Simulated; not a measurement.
Input file:

```yaml
crystal:
  periodic: [false, false, false]
  atoms:
    - {symbol: B, position_ang: [0.000000, 0.000000, 0.016844]}
    - {symbol: O, position_ang: [0.000000, 0.000000, -2.380276]}
    - {symbol: H, position_ang: [0.000000, 0.000000, 2.363431]}
basis:
  gaussian: {orbitals: 6-31G}
magnetization: {spin_polarized: false}
correlation: {method: ccsdt_q, electrons: outside_noble_gas}
```

```sh
$ dft run in.yaml --threads 1 --pin off --events-out ev --progress --plain --max-ram 2393MiB
```

The program prints:

```
380 factors; integrals over basis functions are off by at most 6.4e-8 eV
mean field evaluation 1: about -2688.4713 eV, gradient 6.8e1 eV
mean field evaluation 2: about -2688.4716 eV, gradient 6.8e1 eV
mean field evaluation 4: about -2698.9780 eV, gradient 4.9e1 eV
mean field evaluation 8: about -2712.1328 eV, gradient 3.3e0 eV
mean field evaluation 16: about -2688.4713 eV, gradient 6.8e1 eV
mean field evaluation 32: about -2712.1483 eV, gradient 1.8e0 eV
mean field evaluation 64: about -2712.0409 eV, gradient 6.1e0 eV
mean field evaluation 96: about -2712.0658 eV, gradient 1.7e0 eV
mean field evaluation 128: about -2712.0409 eV, gradient 6.1e0 eV
mean field evaluation 160: about -2698.7397 eV, gradient 3.9e1 eV
...
mean field -2712.16801382 eV, -99.6703361345 hartree, gradient 3.1e-6 eV, S^2 0.000000; 12 other end points of the search recorded, 0 dependent functions left out; unrestricted orbitals would lower it
...
determinant -2712.16801382 eV, -99.6703361345 hartree, with singles and doubles -2717.83034230 eV, -99.8784228681 hartree
determinant -2710.91006029 eV, -99.6241071948 hartree, with singles and doubles -2715.88559132 eV, -99.8069545877 hartree
determinant -2704.16833821 eV, -99.3763534780 hartree, with singles and doubles -2709.14238932 eV, -99.5591464848 hartree
unrestricted determinant -2715.62491564 eV, -99.7973749331 hartree, S^2 2.0707
2 core orbitals not correlated: weight in the atoms' cores, before any rotation towards them, 1.000 or more for the frozen orbitals, at most 0.000 for the correlated occupied ones
reference -2712.16801382 eV, -99.6703361345 hartree; 5, 5 occupied and 13, 13 virtual orbitals, 380 factors
second order -3.84180815 eV of doubles, -0.00000000 eV of singles
...
cycle  33  -6.96045259 eV  change   -9.9e-6 eV  update   1.7e-5
cycle  34  -6.96046142 eV  change   -8.8e-6 eV  update   1.1e-5
cycle  35  -6.96046940 eV  change   -8.0e-6 eV  update   8.9e-6
cycle  36  -6.96047443 eV  change   -5.0e-6 eV  update   5.2e-6
cycle  37  -6.96047810 eV  change   -3.7e-6 eV  update   3.8e-6
cycle  38  -6.96048498 eV  change   -6.9e-6 eV  update   3.0e-6
cycle  39  -6.96049428 eV  change   -9.3e-6 eV  update   2.8e-6
cycle   1  -6.96049552 eV  update   1.6e-6
cycle   2  -6.96049533 eV  change    1.9e-7 eV  update   1.1e-6
cycle   3  -6.96049433 eV  change    1.0e-6 eV  update   8.7e-7
perturbative correction -1.27066132 eV, -0.0466959422 hartree
WARN: in the space of 8 natural orbitals, full CI finds another state of this spin 0.130 eV below this run's state, or below the method's energy where it doesn't find this run's state
WARN: the results are in doubt because among natural orbitals full CI differs from the method by +1.074 eV
Total energy: -2720.39916948 eV, -99.9728255255 hartree
In doubt: among natural orbitals full CI differs from the method by +1.074 eV
```

The T1 diagnostic is 0.210, too large for the energy to be relied on. The program found a lower state of this spin, so this energy isn't the lowest state's.

Ran on 1 thread of Arm Neoverse V1, shared host: 3.2 s wall, 0.09 GiB peak host memory.
